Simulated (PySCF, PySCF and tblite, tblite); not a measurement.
# C₂H₆O₂: conformers and averaged spectra, part 3 of 4

PySCF and tblite. Atoms count from 0. Earlier steps stand in the parts before.

## Step 18: Shieldings, conformer 4: PBE0/pcSseg-2

What the job is given:

```
{"job": {"xc": "PBE0", "basis": "pcSseg-2", "kind": "nmr", "pop": false}, "charge": 0, "multiplicity": 1}
O     -1.758039    -0.071726     0.540000
C     -0.668983    -0.210382    -0.326573
C      0.595481     0.450841     0.203743
O      1.659075     0.386832    -0.702291
H     -1.547500    -0.524112     1.363672
H     -0.944917     0.268454    -1.278957
H     -0.452329    -1.276115    -0.561131
H      0.856067     0.004454     1.188917
H      0.386767     1.515913     0.389590
H      1.883261    -0.539505    -0.839497
```

Output:

```text
coarse grid: 8064 points
cycle   1  E = -229.9813745229  dE =  4.201e-01  |g| = 8.125e-01  |ddm| = 1.948e+00
cycle   2  E = -229.8415172107  dE =  1.399e-01  |g| = 1.206e+00  |ddm| = 1.363e+00
cycle   3  E = -230.0980664099  dE = -2.565e-01  |g| = 6.590e-02  |ddm| = 8.935e-01
cycle   4  E = -230.0987280813  dE = -6.617e-04  |g| = 2.703e-02  |ddm| = 4.877e-02
cycle   5  E = -230.0988946232  dE = -1.665e-04  |g| = 6.310e-03  |ddm| = 2.201e-02
cycle   6  E = -230.0989027575  dE = -8.134e-06  |g| = 5.149e-04  |ddm| = 4.382e-03
final grid: 77064 points
cycle   7  E = -230.0927826020  dE = -7.529e-05  |g| = 8.721e-03  |ddm| = 3.488e-02
cycle   8  E = -230.0927690970  dE =  1.350e-05  |g| = 1.226e-02  |ddm| = 1.035e-02
cycle   9  E = -230.0927969629  dE = -2.787e-05  |g| = 8.467e-04  |ddm| = 6.341e-03
cycle  10  E = -230.0927970840  dE = -1.211e-07  |g| = 2.983e-04  |ddm| = 7.353e-04
cycle  11  E = -230.0927971028  dE = -1.888e-08  |g| = 2.705e-05  |ddm| = 2.079e-04
cycle  12  E = -230.0927971030  dE = -1.246e-10  |g| = 3.759e-06  |ddm| = 2.652e-05
converged SCF energy = -230.0927971030

GIAO shielding tensors (ppm)
atom      isotropic    diamagn.    paramagn.     s11        s22        s33       span
  0 O      303.690     379.711     -76.021    278.897    284.816    347.355     68.458
  1 C      113.799     239.596    -125.796     82.104    101.912    157.382     75.278
  2 C      113.835     239.620    -125.786     82.215    101.939    157.350     75.135
  3 O      303.747     379.693     -75.946    279.027    284.837    347.378     68.352
  4 H       31.335      31.398      -0.063     22.453     28.391     43.162     20.709
  5 H       27.648      28.913      -1.266     24.541     27.857     30.546      6.005
  6 H       27.886      30.689      -2.803     24.038     28.220     31.400      7.362
  7 H       27.885      30.691      -2.806     24.043     28.209     31.404      7.361
  8 H       27.649      28.918      -1.269     24.545     27.849     30.552      6.007
  9 H       31.339      31.402      -0.063     22.459     28.383     43.173     20.714
```

Wall time 11 s (1 thread of Arm Neoverse V2, shared host); peak memory 1 GiB.

Key values: HOMO -7.75 eV, LUMO 0.30 eV; dipole 2.36 D.

## Step 19: Single-point energy, conformer 4: PBE0/def2-TZVP

Changed since step 18:

```diff
@@ -1,2 +1,2 @@
-{"job": {"xc": "PBE0", "basis": "pcSseg-2", "kind": "nmr", "pop": false}, "charge": 0, "multiplicity": 1}
+{"job": {"xc": "PBE0", "basis": "def2-TZVP", "kind": "sp"}, "charge": 0, "multiplicity": 1}
 O     -1.758039    -0.071726     0.540000
```

Output:

```text
coarse grid: 8064 points
cycle   1  E = -229.9779689347  dE =  4.262e-01  |g| = 8.089e-01  |ddm| = 2.128e+00
cycle   2  E = -229.8460223135  dE =  1.319e-01  |g| = 1.193e+00  |ddm| = 1.557e+00
cycle   3  E = -230.0939193349  dE = -2.479e-01  |g| = 6.297e-02  |ddm| = 1.002e+00
cycle   4  E = -230.0945227228  dE = -6.034e-04  |g| = 2.936e-02  |ddm| = 6.132e-02
cycle   5  E = -230.0947207907  dE = -1.981e-04  |g| = 5.513e-03  |ddm| = 2.492e-02
cycle   6  E = -230.0947270370  dE = -6.246e-06  |g| = 4.795e-04  |ddm| = 4.674e-03
final grid: 77064 points
cycle   7  E = -230.0889580035  dE = -4.679e-05  |g| = 9.283e-03  |ddm| = 3.548e-02
cycle   8  E = -230.0889423647  dE =  1.564e-05  |g| = 1.311e-02  |ddm| = 1.122e-02
cycle   9  E = -230.0889735803  dE = -3.122e-05  |g| = 8.255e-04  |ddm| = 6.997e-03
cycle  10  E = -230.0889736964  dE = -1.161e-07  |g| = 2.585e-04  |ddm| = 8.022e-04
cycle  11  E = -230.0889737112  dE = -1.484e-08  |g| = 2.389e-05  |ddm| = 2.301e-04
cycle  12  E = -230.0889737113  dE = -1.110e-10  |g| = 3.658e-06  |ddm| = 2.672e-05
converged SCF energy = -230.0889737113
```

Wall time 2.8 s (1 thread of Arm Neoverse V2, shared host); peak memory 0.67 GiB.

In short: HOMO -7.69 eV, LUMO 0.80 eV; dipole 2.37 D.

## Step 20: Shieldings, conformer 5: PBE0/pcSseg-2

What the job is given:

```
{"job": {"xc": "PBE0", "basis": "pcSseg-2", "kind": "nmr", "pop": false}, "charge": 0, "multiplicity": 1}
O      1.566831     0.224660     0.187663
C      0.530391    -0.669755    -0.133785
C     -0.825851    -0.094163     0.231605
O     -1.028505     1.157550    -0.376566
H      1.561892     0.910578    -0.488335
H      0.707409    -1.600988     0.428743
H      0.541961    -0.928103    -1.210187
H     -0.910534    -0.024168     1.333203
H     -1.626255    -0.767383    -0.116425
H     -0.508457     1.796426     0.121557
```

Output:

```text
coarse grid: 8064 points
cycle   1  E = -229.9824039869  dE =  4.149e-01  |g| = 8.168e-01  |ddm| = 1.941e+00
cycle   2  E = -229.8364182555  dE =  1.460e-01  |g| = 1.222e+00  |ddm| = 1.272e+00
cycle   3  E = -230.1000230943  dE = -2.636e-01  |g| = 7.241e-02  |ddm| = 8.647e-01
cycle   4  E = -230.1009058466  dE = -8.828e-04  |g| = 2.479e-02  |ddm| = 5.228e-02
cycle   5  E = -230.1010404291  dE = -1.346e-04  |g| = 7.737e-03  |ddm| = 2.080e-02
cycle   6  E = -230.1010530158  dE = -1.259e-05  |g| = 8.365e-04  |ddm| = 6.998e-03
cycle   7  E = -230.1010531765  dE = -1.607e-07  |g| = 1.424e-04  |ddm| = 9.866e-04
final grid: 77064 points
cycle   8  E = -230.0953798143  dE = -8.010e-05  |g| = 8.163e-03  |ddm| = 3.032e-02
cycle   9  E = -230.0953682604  dE =  1.155e-05  |g| = 1.141e-02  |ddm| = 9.351e-03
cycle  10  E = -230.0953926242  dE = -2.436e-05  |g| = 8.755e-04  |ddm| = 5.625e-03
cycle  11  E = -230.0953927534  dE = -1.292e-07  |g| = 3.076e-04  |ddm| = 7.604e-04
cycle  12  E = -230.0953927730  dE = -1.957e-08  |g| = 2.901e-05  |ddm| = 2.507e-04
cycle  13  E = -230.0953927732  dE = -1.440e-10  |g| = 4.387e-06  |ddm| = 2.550e-05
converged SCF energy = -230.0953927732

GIAO shielding tensors (ppm)
atom      isotropic    diamagn.    paramagn.     s11        s22        s33       span
  0 O      314.310     384.061     -69.751    283.271    313.920    345.739     62.468
  1 C      115.994     239.100    -123.106     91.403    110.722    145.858     54.454
  2 C      115.988     239.109    -123.121     91.412    110.696    145.856     54.444
  3 O      314.417     384.050     -69.633    283.453    313.989    345.810     62.357
  4 H       30.181      32.241      -2.060     21.156     27.232     42.155     20.999
  5 H       27.891      28.825      -0.934     24.024     27.426     32.223      8.199
  6 H       27.653      29.642      -1.989     22.721     26.959     33.277     10.556
  7 H       27.652      29.647      -1.995     22.722     26.958     33.276     10.553
  8 H       27.890      28.824      -0.933     24.026     27.424     32.222      8.196
  9 H       30.194      32.266      -2.073     21.163     27.242     42.176     21.013
```

It took 11 s on 1 thread of Arm Neoverse V2, shared host; peak memory 1 GiB.

This run: HOMO -7.75 eV, LUMO 0.29 eV; dipole 0.13 D.

## Step 21: Single-point energy, conformer 5: PBE0/def2-TZVP

Changed since step 20:

```diff
@@ -1,2 +1,2 @@
-{"job": {"xc": "PBE0", "basis": "pcSseg-2", "kind": "nmr", "pop": false}, "charge": 0, "multiplicity": 1}
+{"job": {"xc": "PBE0", "basis": "def2-TZVP", "kind": "sp"}, "charge": 0, "multiplicity": 1}
 O      1.566831     0.224660     0.187663
```

Output:

```text
coarse grid: 8064 points
cycle   1  E = -229.9789935774  dE =  4.210e-01  |g| = 8.135e-01  |ddm| = 2.127e+00
cycle   2  E = -229.8403679202  dE =  1.386e-01  |g| = 1.211e+00  |ddm| = 1.482e+00
cycle   3  E = -230.0958796927  dE = -2.555e-01  |g| = 6.894e-02  |ddm| = 1.011e+00
cycle   4  E = -230.0966919966  dE = -8.123e-04  |g| = 2.718e-02  |ddm| = 6.290e-02
cycle   5  E = -230.0968571518  dE = -1.652e-04  |g| = 7.154e-03  |ddm| = 2.284e-02
cycle   6  E = -230.0968680358  dE = -1.088e-05  |g| = 7.615e-04  |ddm| = 8.233e-03
cycle   7  E = -230.0968681791  dE = -1.432e-07  |g| = 1.284e-04  |ddm| = 1.009e-03
final grid: 77064 points
cycle   8  E = -230.0916474369  dE = -5.084e-05  |g| = 8.773e-03  |ddm| = 3.371e-02
cycle   9  E = -230.0916335267  dE =  1.391e-05  |g| = 1.238e-02  |ddm| = 1.039e-02
cycle  10  E = -230.0916615619  dE = -2.804e-05  |g| = 8.655e-04  |ddm| = 6.360e-03
cycle  11  E = -230.0916616904  dE = -1.285e-07  |g| = 2.660e-04  |ddm| = 8.591e-04
cycle  12  E = -230.0916617058  dE = -1.538e-08  |g| = 2.634e-05  |ddm| = 2.658e-04
cycle  13  E = -230.0916617059  dE = -1.348e-10  |g| = 4.209e-06  |ddm| = 2.838e-05
converged SCF energy = -230.0916617059
```

Wall time 2.9 s (1 thread of Arm Neoverse V2, shared host); peak memory 0.68 GiB.

In short: HOMO -7.69 eV, LUMO 0.71 eV; dipole 0.03 D.

## Step 22: Shieldings, conformer 6: PBE0/pcSseg-2

What the job is given:

```
{"job": {"xc": "PBE0", "basis": "pcSseg-2", "kind": "nmr", "pop": false}, "charge": 0, "multiplicity": 1}
O     -1.863823     0.112136    -0.023189
C     -0.658033    -0.572962    -0.212999
C      0.546623     0.337136    -0.063060
O      1.701801    -0.431489    -0.247405
H     -1.988270     0.711938    -0.765519
H     -0.601836    -1.082659    -1.195062
H     -0.603491    -1.360603     0.554483
H      0.500783     0.810849     0.937475
H      0.468592     1.157806    -0.810022
H      2.469277     0.120207    -0.073396
```

Output:

```text
coarse grid: 8064 points
cycle   1  E = -229.9822778345  dE =  4.218e-01  |g| = 8.088e-01  |ddm| = 1.939e+00
cycle   2  E = -229.8490940606  dE =  1.332e-01  |g| = 1.188e+00  |ddm| = 1.419e+00
cycle   3  E = -230.0977305918  dE = -2.486e-01  |g| = 6.302e-02  |ddm| = 9.526e-01
cycle   4  E = -230.0983278472  dE = -5.973e-04  |g| = 2.506e-02  |ddm| = 4.235e-02
cycle   5  E = -230.0984657393  dE = -1.379e-04  |g| = 6.528e-03  |ddm| = 1.980e-02
cycle   6  E = -230.0984746663  dE = -8.927e-06  |g| = 5.762e-04  |ddm| = 4.337e-03
final grid: 77064 points
cycle   7  E = -230.0928295985  dE = -7.462e-05  |g| = 8.466e-03  |ddm| = 2.741e-02
cycle   8  E = -230.0928177397  dE =  1.186e-05  |g| = 1.171e-02  |ddm| = 9.930e-03
cycle   9  E = -230.0928432288  dE = -2.549e-05  |g| = 8.155e-04  |ddm| = 5.967e-03
cycle  10  E = -230.0928433370  dE = -1.082e-07  |g| = 3.134e-04  |ddm| = 7.120e-04
cycle  11  E = -230.0928433573  dE = -2.029e-08  |g| = 3.490e-05  |ddm| = 2.153e-04
cycle  12  E = -230.0928433575  dE = -1.755e-10  |g| = 1.475e-05  |ddm| = 2.812e-05
converged SCF energy = -230.0928433575

GIAO shielding tensors (ppm)
atom      isotropic    diamagn.    paramagn.     s11        s22        s33       span
  0 O      307.216     379.893     -72.677    280.857    285.329    355.462     74.605
  1 C      116.746     237.735    -120.989     85.180    104.458    160.601     75.421
  2 C      113.704     239.416    -125.712     88.917     95.040    157.155     68.238
  3 O      310.536     381.657     -71.121    273.556    277.811    380.240    106.684
  4 H       31.364      31.027       0.337     22.375     28.164     43.553     21.179
  5 H       27.579      28.944      -1.366     23.706     27.820     31.210      7.504
  6 H       27.668      28.337      -0.668     24.208     27.932     30.866      6.658
  7 H       27.464      30.143      -2.680     24.211     27.471     30.710      6.499
  8 H       27.796      30.481      -2.686     24.228     27.957     31.201      6.973
  9 H       31.039      30.463       0.576     21.393     27.344     44.380     22.987
```

Wall time 11 s (1 thread of Arm Neoverse V2, shared host); peak memory 1 GiB.

In short: HOMO -8.03 eV, LUMO 0.46 eV; dipole 2.22 D.

## Step 23: Single-point energy, conformer 6: PBE0/def2-TZVP

Changed since step 22:

```diff
@@ -1,2 +1,2 @@
-{"job": {"xc": "PBE0", "basis": "pcSseg-2", "kind": "nmr", "pop": false}, "charge": 0, "multiplicity": 1}
+{"job": {"xc": "PBE0", "basis": "def2-TZVP", "kind": "sp"}, "charge": 0, "multiplicity": 1}
 O     -1.863823     0.112136    -0.023189
```

Output:

```text
coarse grid: 8064 points
cycle   1  E = -229.9786372431  dE =  4.280e-01  |g| = 8.055e-01  |ddm| = 2.121e+00
cycle   2  E = -229.8532936385  dE =  1.253e-01  |g| = 1.176e+00  |ddm| = 1.667e+00
cycle   3  E = -230.0934119375  dE = -2.401e-01  |g| = 5.976e-02  |ddm| = 1.104e+00
cycle   4  E = -230.0939473053  dE = -5.354e-04  |g| = 2.744e-02  |ddm| = 5.128e-02
cycle   5  E = -230.0941158777  dE = -1.686e-04  |g| = 5.765e-03  |ddm| = 2.215e-02
cycle   6  E = -230.0941228691  dE = -6.991e-06  |g| = 5.009e-04  |ddm| = 4.468e-03
final grid: 77064 points
cycle   7  E = -230.0889604852  dE = -4.776e-05  |g| = 9.011e-03  |ddm| = 3.623e-02
cycle   8  E = -230.0889467950  dE =  1.369e-05  |g| = 1.250e-02  |ddm| = 1.102e-02
cycle   9  E = -230.0889752216  dE = -2.843e-05  |g| = 8.051e-04  |ddm| = 6.819e-03
cycle  10  E = -230.0889753292  dE = -1.076e-07  |g| = 2.687e-04  |ddm| = 7.919e-04
cycle  11  E = -230.0889753448  dE = -1.559e-08  |g| = 3.205e-05  |ddm| = 2.264e-04
cycle  12  E = -230.0889753449  dE = -1.698e-10  |g| = 1.326e-05  |ddm| = 3.101e-05
converged SCF energy = -230.0889753449
```

It took 2.8 s on 1 thread of Arm Neoverse V2, shared host; peak memory 0.67 GiB.

Key values: HOMO -7.96 eV, LUMO 0.94 eV; dipole 2.23 D.

## Step 24: Shieldings, conformer 7: PBE0/pcSseg-2

What the job is given:

```
{"job": {"xc": "PBE0", "basis": "pcSseg-2", "kind": "nmr", "pop": false}, "charge": 0, "multiplicity": 1}
O     -1.596324     0.568438     0.625738
C     -0.744913    -0.282126    -0.091721
C      0.568453    -0.356320     0.652078
O      1.418783    -1.210289    -0.062578
H     -2.419991     0.654201     0.139441
H     -0.543317     0.082913    -1.118321
H     -1.150047    -1.309355    -0.186557
H      0.366338    -0.718236     1.679761
H      0.974811     0.670625     0.744029
H      2.249807    -1.278988     0.413767
```

Output:

```text
coarse grid: 8064 points
cycle   1  E = -229.9840294022  dE =  4.249e-01  |g| = 8.061e-01  |ddm| = 1.931e+00
cycle   2  E = -229.8568959059  dE =  1.271e-01  |g| = 1.173e+00  |ddm| = 1.393e+00
cycle   3  E = -230.0984635765  dE = -2.416e-01  |g| = 5.890e-02  |ddm| = 9.459e-01
cycle   4  E = -230.0989777169  dE = -5.141e-04  |g| = 2.243e-02  |ddm| = 3.587e-02
cycle   5  E = -230.0990830952  dE = -1.054e-04  |g| = 6.635e-03  |ddm| = 1.715e-02
cycle   6  E = -230.0990925592  dE = -9.464e-06  |g| = 5.841e-04  |ddm| = 4.235e-03
final grid: 77064 points
cycle   7  E = -230.0928420465  dE = -7.585e-05  |g| = 8.119e-03  |ddm| = 2.372e-02
cycle   8  E = -230.0928323871  dE =  9.659e-06  |g| = 1.090e-02  |ddm| = 9.384e-03
cycle   9  E = -230.0928548964  dE = -2.251e-05  |g| = 7.852e-04  |ddm| = 5.463e-03
cycle  10  E = -230.0928549929  dE = -9.652e-08  |g| = 3.198e-04  |ddm| = 7.194e-04
cycle  11  E = -230.0928550135  dE = -2.059e-08  |g| = 3.427e-05  |ddm| = 2.124e-04
cycle  12  E = -230.0928550137  dE = -2.030e-10  |g| = 3.612e-06  |ddm| = 2.366e-05
converged SCF energy = -230.0928550137

GIAO shielding tensors (ppm)
atom      isotropic    diamagn.    paramagn.     s11        s22        s33       span
  0 O      313.052     381.659     -68.607    275.728    280.287    383.141    107.414
  1 C      116.569     238.156    -121.587     92.681     96.790    160.236     67.556
  2 C      116.555     237.747    -121.192     92.721     96.705    160.240     67.519
  3 O      313.007     381.716     -68.709    275.753    280.122    383.146    107.393
  4 H       31.134      30.275       0.859     21.434     27.467     44.501     23.068
  5 H       27.493      29.795      -2.302     23.920     27.536     31.021      7.101
  6 H       27.488      28.777      -1.289     23.880     27.533     31.051      7.171
  7 H       27.493      28.679      -1.186     23.907     27.547     31.025      7.118
  8 H       27.487      29.557      -2.069     23.891     27.526     31.045      7.153
  9 H       31.137      30.102       1.035     21.436     27.473     44.501     23.066
```

It took 11 s on 1 thread of Arm Neoverse V2, shared host; peak memory 1 GiB.

Key values: HOMO -7.91 eV, LUMO 0.48 eV; dipole 0.04 D.

## Step 25: Single-point energy, conformer 7: PBE0/def2-TZVP

Changed since step 24:

```diff
@@ -1,2 +1,2 @@
-{"job": {"xc": "PBE0", "basis": "pcSseg-2", "kind": "nmr", "pop": false}, "charge": 0, "multiplicity": 1}
+{"job": {"xc": "PBE0", "basis": "def2-TZVP", "kind": "sp"}, "charge": 0, "multiplicity": 1}
 O     -1.596324     0.568438     0.625738
```

Output:

```text
coarse grid: 8064 points
cycle   1  E = -229.9804327119  dE =  4.312e-01  |g| = 8.029e-01  |ddm| = 2.105e+00
cycle   2  E = -229.8610270845  dE =  1.194e-01  |g| = 1.161e+00  |ddm| = 1.628e+00
cycle   3  E = -230.0942115030  dE = -2.332e-01  |g| = 5.522e-02  |ddm| = 1.087e+00
cycle   4  E = -230.0946609062  dE = -4.494e-04  |g| = 2.474e-02  |ddm| = 4.288e-02
cycle   5  E = -230.0947940891  dE = -1.332e-04  |g| = 5.966e-03  |ddm| = 1.936e-02
cycle   6  E = -230.0948017666  dE = -7.677e-06  |g| = 5.035e-04  |ddm| = 4.260e-03
final grid: 77064 points
cycle   7  E = -230.0889432574  dE = -4.689e-05  |g| = 8.562e-03  |ddm| = 3.189e-02
cycle   8  E = -230.0889321263  dE =  1.113e-05  |g| = 1.158e-02  |ddm| = 1.053e-02
cycle   9  E = -230.0889569080  dE = -2.478e-05  |g| = 7.790e-04  |ddm| = 6.308e-03
cycle  10  E = -230.0889570071  dE = -9.913e-08  |g| = 2.667e-04  |ddm| = 7.864e-04
cycle  11  E = -230.0889570221  dE = -1.497e-08  |g| = 3.172e-05  |ddm| = 2.145e-04
cycle  12  E = -230.0889570223  dE = -1.951e-10  |g| = 3.817e-06  |ddm| = 2.766e-05
converged SCF energy = -230.0889570223
```

Wall time 2.8 s (1 thread of Arm Neoverse V2, shared host); peak memory 0.67 GiB.

This run: HOMO -7.85 eV, LUMO 0.92 eV; dipole 0.04 D.

[end of part 3 of 4]
